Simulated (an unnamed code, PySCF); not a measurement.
Molecule: CH$_{4}$B (charge 0, doublet). It need not be the lowest isomer of its formula. SMILES: [BH]C
Geometry: optimised at B3LYP-D3(BJ)/def2-TZVP (unnamed code).


Property: enthalpy of formation at 298 K (from the atomisation energy, B3LYP-D3(BJ)/def2-TZVP harmonic zero-point and thermal terms from the unnamed code, and the atoms' enthalpies of formation in the G2/97 table, which holds older values for B and Si; no spin-orbit terms, and no core term in the frozen-core levels), in kcal/mol. Correlated levels leave the core frozen unless marked. UHF or UKS for open shells. No spin-orbit coupling. No relativistic terms. The coupled-cluster limit lacks core correlation, which all-electron functionals hold. CBS(X,Y): correlation extrapolated as X^-3; Hartree-Fock from the larger set.

```json
[
 {"level": "HF/aug-cc-pVDZ", "program": "unnamed code", "enthalpy of formation at 298 K (kcal/mol)": "165.1"},
 {"level": "HF/def2-SVP", "program": "unnamed code", "enthalpy of formation at 298 K (kcal/mol)": "152.9"},
 {"level": "HF/cc-pVQZ", "program": "unnamed code", "enthalpy of formation at 298 K (kcal/mol)": "158.7"},
 {"level": "PBE0/6-31G*", "program": "unnamed code", "enthalpy of formation at 298 K (kcal/mol)": "54.0"},
 {"level": "PBE0-D4/def2-TZVP", "program": "unnamed code + dftd4", "enthalpy of formation at 298 K (kcal/mol)": "54.5"},
 {"level": "BHLYP-D3(BJ)/def2-TZVPD", "program": "unnamed code + dftd3", "enthalpy of formation at 298 K (kcal/mol)": "62.5"},
 {"level": "M06-2X/def2-TZVPD", "program": "PySCF", "enthalpy of formation at 298 K (kcal/mol)": "57.7"},
 {"level": "MN15/def2-TZVPD", "program": "PySCF", "enthalpy of formation at 298 K (kcal/mol)": "58.7"},
 {"level": "RPA@PBE/cc-pVTZ", "program": "unnamed code", "enthalpy of formation at 298 K (kcal/mol)": "90.3"},
 {"level": "MP2/cc-pVQZ", "program": "unnamed code", "enthalpy of formation at 298 K (kcal/mol)": "61.6"},
 {"level": "MP2/CBS(cc-pVTZ,cc-pVQZ)", "program": "unnamed code", "enthalpy of formation at 298 K (kcal/mol)": "57.8"},
 {"level": "RI-MP2/def2-TZVPPD", "program": "unnamed code", "enthalpy of formation at 298 K (kcal/mol)": "66.5"},
 {"level": "CCSD/def2-TZVPPD", "program": "unnamed code", "enthalpy of formation at 298 K (kcal/mol)": "74.1"},
 {"level": "CCSD(T)/def2-QZVPP", "program": "unnamed code", "enthalpy of formation at 298 K (kcal/mol)": "65.4"},
 {"level": "CCSD(T)/CBS(def2-TZVPPD,def2-QZVPPD)", "program": "unnamed code", "enthalpy of formation at 298 K (kcal/mol)": "62.1"}
]
```
